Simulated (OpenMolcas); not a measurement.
# C4H5N (3-butenenitrile): a chain of runs

We compute a single-point energy (HF/ANO-RCC-MB), then the vertical excitations (CASSCF(2,2)/ANO-RCC-VDZP), then the vertical excitations (CASPT2(2,2)/ANO-RCC-VDZP) of C4H5N (3-butenenitrile). 

The calculation is run with OpenMolcas 26.06.

### Step 1. The structure to begin with

C4H5N has 10 atoms, charge 0, and is taken as a singlet. As SMILES, `C=CCC#N`. The coordinates come from a PBE0-D4/def2-TZVP relaxation. This is one conformer, not always the lowest.

Bond lengths: C1–C2 1.322 Å, C2–C3 1.502 Å, C3–C4 1.453 Å, C4–N5 1.149 Å, C1–H6 1.085 Å, C1–H7 1.083 Å, C2–H8 1.086 Å, C3–H9 1.096 Å, C3–H10 1.096 Å. Some angles: C1–C2–C3 125.6°, C2–C3–C4 113.9°, C3–C4–N5 179.2°, C1–C2–H8 120.3°, C3–C2–H8 114.1°, C2–C1–H6 121.8°, C2–C1–H7 120.8°, C2–C3–H9 110.1°, C2–C3–H10 110.1°, C4–C3–H9 108.3°.

### Step 2. The energy at HF/ANO-RCC-MB (DKH2) (run 1)

The input, step1.input:

```
* C4H5N Hartree-Fock

&GATEWAY
 Coord
 10
 bohr
 C     -2.13501258    -1.30069849    -1.37269706
 C     -0.62644421    -1.39216124     0.61737352
 C      1.35965795     0.52666667     1.27462027
 C      1.53370172     2.60253082    -0.51419448
 N      1.65143166     4.23090782    -1.94585099
 H     -2.03882552     0.23300323    -2.73046528
 H     -3.52055977    -2.76939364    -1.70604475
 H     -0.76155963    -2.95024043     1.94736277
 H      0.99097238     1.31713911     3.15319701
 H      3.21631386    -0.38323646     1.39612966
 Basis=ANO-RCC-MB
 Group=NoSym

&SEWARD

&SCF
 PrOrbitals=0
```

Started as:

```console
$ export MOLCAS_MEM=1860
$ pymolcas step1.input > step1.log
```

Output:

```text
--- Start Module: gateway ---
[...]
--- Stop Module: gateway /rc=_RC_ALL_IS_WELL_ ---
--- Start Module: seward ---
[...]
      Basis functions           30
--- Stop Module: seward /rc=_RC_ALL_IS_WELL_ ---
[...]
--- Start Module: scf ---
[...]
       Convergence after  12 Iterations
[...]
::    Total SCF energy                               -208.6201193642
[...]
      Total spin, S                                     0.0000000000
[...]
      Total electronic charge=   36.000000
      Total            charge=   -0.000000
[...]
      Dipole Moment (debye):
      Origin of the operator (angstrom)=    0.1782    0.4728   -0.1982
                   X= -1.8005E-01               Y= -2.3700E+00               Z=  2.0687E+00           Total=  3.1510E+00
      Quadrupole Moment (debye*angstrom):
[...]
--- Stop Module: scf /rc=_RC_ALL_IS_WELL_ ---
[...]
```

Run time: 3.6 s. Hardware: 1 thread of Arm Neoverse V1, shared host; peak memory 0.38 GiB.

### Step 3. The vertical excitations at CASSCF(2,2)/ANO-RCC-VDZP (DKH2, RICD fitting, 3 states averaged) (run 2)

The input, step2.inp:

```
>>> EXPORT MOLCAS_PRINT=2

&GATEWAY
  COORD
  10
  bohr
  C     -2.13501258    -1.30069849    -1.37269706
  C     -0.62644421    -1.39216124     0.61737352
  C      1.35965795     0.52666667     1.27462027
  C      1.53370172     2.60253082    -0.51419448
  N      1.65143166     4.23090782    -1.94585099
  H     -2.03882552     0.23300323    -2.73046528
  H     -3.52055977    -2.76939364    -1.70604475
  H     -0.76155963    -2.95024043     1.94736277
  H      0.99097238     1.31713911     3.15319701
  H      3.21631386    -0.38323646     1.39612966
  BASIS=ANO-RCC-MB
  GROUP=NoSym

&SEWARD

&RASSCF
  FILEORB=$CurrDir/step1.ScfOrb
  SPIN=1
  NACTEL=2 0 0
  INACTIVE=17
  RAS2=2
  CIROOT=3 3 1
  ORBLISTING=Nothing
>>> COPY $Project.RunFile RUNFIL1
>>> COPY $Project.RasOrb INPORB

&GATEWAY
  COORD
  10
  bohr
  C     -2.13501258    -1.30069849    -1.37269706
  C     -0.62644421    -1.39216124     0.61737352
  C      1.35965795     0.52666667     1.27462027
  C      1.53370172     2.60253082    -0.51419448
  N      1.65143166     4.23090782    -1.94585099
  H     -2.03882552     0.23300323    -2.73046528
  H     -3.52055977    -2.76939364    -1.70604475
  H     -0.76155963    -2.95024043     1.94736277
  H      0.99097238     1.31713911     3.15319701
  H      3.21631386    -0.38323646     1.39612966
  BASIS=ANO-RCC-VDZP
  GROUP=NoSym
  RICD

&SEWARD
>>> COPY $Project.RunFile RUNFIL2

&EXPBAS

&RASSCF
  FILEORB=$Project.ExpOrb
  SPIN=1
  NACTEL=2 0 0
  INACTIVE=17
  RAS2=2
  CIROOT=3 3 1
  ORBLISTING=Nothing
```

Started as:

```console
$ export MOLCAS_MEM=1860
$ pymolcas step2.inp > step2.log
```

Output:

```text
--- Start Module: gateway ---
[...]
--- Stop Module: gateway /rc=_RC_ALL_IS_WELL_ ---
[...]
      Basis functions           30
[...]
      Number of active orbitals                  2
[...]
      Spin quantum number                      0.0
[...]
      Active orbitals                            2
[...]
      Number of CSFs                             3
[...]
      Number of root(s) required                 3
[...]
      Convergence after 13 iterations
[...]
      Natural orbitals and occupation numbers for root  1
      sym 1:   1.903907   0.096093
      Natural orbitals and occupation numbers for root  2
      sym 1:   0.987029   1.012971
      Natural orbitals and occupation numbers for root  3
      sym 1:   1.903946   0.096054
      ************************************************************************************************************************
      *                                                    Final results                                                     *
[...]
::    RASSCF root number  1 Total energy:   -208.65157049
::    RASSCF root number  2 Total energy:   -208.18291691
::    RASSCF root number  3 Total energy:   -207.98315071
[...]
      Basis functions           95
[...]
--- Start Module: expbas ---
[...]
--- Start Module: rasscf ---
[...]
      Convergence after 15 iterations
[...]
      Natural orbitals and occupation numbers for root  1
      sym 1:   1.936812   0.063188
      Natural orbitals and occupation numbers for root  2
      sym 1:   0.985109   1.014891
      Natural orbitals and occupation numbers for root  3
      sym 1:   0.063147   1.936853
[...]
::    RASSCF root number  1 Total energy:   -208.97350132
::    RASSCF root number  2 Total energy:   -208.60606112
::    RASSCF root number  3 Total energy:   -208.40832209
[...]
      Total electronic charge=   36.000000
      Total            charge=   -0.000000
[...]
```

It took 14 s on 1 thread of Arm Neoverse V1, shared host; peak memory 0.38 GiB.

The roots found:

```csv
excited state,energy (eV)
1,9.999
2,15.379
```

### Step 4. The vertical excitations at CASPT2(2,2)/ANO-RCC-VDZP (DKH2, RICD fitting, ipea shift 0.25 Eh, pt2 variant MS, 3 states averaged) (run 3)

The input, step3.input:

```
&GATEWAY
Coord
10
bohr
C     -2.13501258    -1.30069849    -1.37269706
C     -0.62644421    -1.39216124     0.61737352
C      1.35965795     0.52666667     1.27462027
C      1.53370172     2.60253082    -0.51419448
N      1.65143166     4.23090782    -1.94585099
H     -2.03882552     0.23300323    -2.73046528
H     -3.52055977    -2.76939364    -1.70604475
H     -0.76155963    -2.95024043     1.94736277
H      0.99097238     1.31713911     3.15319701
H      3.21631386    -0.38323646     1.39612966
Basis
ANO-RCC-VDZP
Group
NoSym
RICD
&SEWARD
&RASSCF
FileOrb
$CurrDir/step2.RasOrb
Spin
1
Nactel
2 0 0
Inactive
17
Ras2
2
CIRoot
3 3 1
OrbListing
Nothing
&CASPT2
Multistate
all
Imaginary
0.2
&RASSI
NrOfJobIphs
1 all
IphNames
JOBMIX
EJob
```

Started as:

```console
$ export MOLCAS_MEM=1860
$ pymolcas step3.input > step3.log
```

Output:

```text
--- Start Module: gateway ---
[...]
      Basis functions           95
[...]
      Number of active orbitals                  2
[...]
      Spin quantum number                      0.0
[...]
      Active orbitals                            2
[...]
      Number of CSFs                             3
[...]
      Number of root(s) required                 3
[...]
      Convergence after  4 iterations
[...]
      printout of CI-coefficients larger than  0.05 for root  1
      energy=    -208.973501
      conf/sym  11     Coeff  Weight
             1  20   0.67810 0.45982
             2  ud  -0.72370 0.52374
             3  02   0.12822 0.01644
[...]
      Natural orbitals and occupation numbers for root  1
      sym 1:   1.936806   0.063194
      Natural orbitals and occupation numbers for root  2
      sym 1:   0.985111   1.014889
      Natural orbitals and occupation numbers for root  3
      sym 1:   0.063152   1.936848
      ************************************************************************************************************************
      *                                                    Final results                                                     *
[...]
::    RASSCF root number  1 Total energy:   -208.97350144
::    RASSCF root number  2 Total energy:   -208.60605955
[...]
      Dipole Moment (debye):
      Origin of the operator (angstrom)=    0.1782    0.4728   -0.1982
                   X= -3.4419E-01               Y= -3.2458E+00               Z=  2.6981E+00           Total=  4.2348E+00
      Quadrupole Moment (debye*angstrom):
[...]
--- Start Module: caspt2 ---
[...]
::    MS-CASPT2 Root  3     Total energy:   -209.15544989
[...]
::    RASSI State    1     Total energy:    -209.66514754473002
::    RASSI State    2     Total energy:    -209.36083124147927
::    RASSI State    3     Total energy:    -209.15544989256034
[...]
```

Wall time 9.9 s (1 thread of Arm Neoverse V1, shared host); peak memory 0.095 GiB.

The roots found:

```csv
excited state,energy (eV),strength
1,8.281,0.6009
2,13.870,0.0004
```

### Step 5. Outcome

| quantity | value |
| --- | --- |
| run 1, HF/ANO-RCC-MB: total energy | -208.62012 Eh |
| run 1, HF/ANO-RCC-MB: dipole moment | 3.15 D |
| run 1, HF/ANO-RCC-MB: HOMO energy | -12.02 eV |
| run 1, HF/ANO-RCC-MB: LUMO energy | 4.54 eV |
| run 1, HF/ANO-RCC-MB: HOMO–LUMO gap | 16.55 eV |
| run 2, CASSCF(2,2)/ANO-RCC-VDZP: energy of the lowest of 3 roots | -208.97350 Eh |
| run 2, CASSCF(2,2)/ANO-RCC-VDZP: dipole moment (CASSCF density) | 4.01 D |
| run 2, CASSCF(2,2)/ANO-RCC-VDZP: lowest excitation energy within this active space | 10.00 eV |
| run 3, CASPT2(2,2)/ANO-RCC-VDZP: energy of the lowest of 3 roots | -209.66515 Eh |
| run 3, CASPT2(2,2)/ANO-RCC-VDZP: dipole moment (CASSCF density) | 4.01 D |
| run 3, CASPT2(2,2)/ANO-RCC-VDZP: lowest excitation energy within this active space | 8.28 eV |

What this shows: The orbitals (run 2, CASSCF(2,2)/ANO-RCC-VDZP) are averaged over several states, so each root lies above its own optimum (it can stand above Hartree-Fock), and forces and dipoles share that bias. The basis has no diffuse functions, so Rydberg states are missing or pushed up, and the true lowest state may lie lower. The brightest of the 2 transitions from the ground state lies at 8.28 eV (150 nm, f = 0.601).
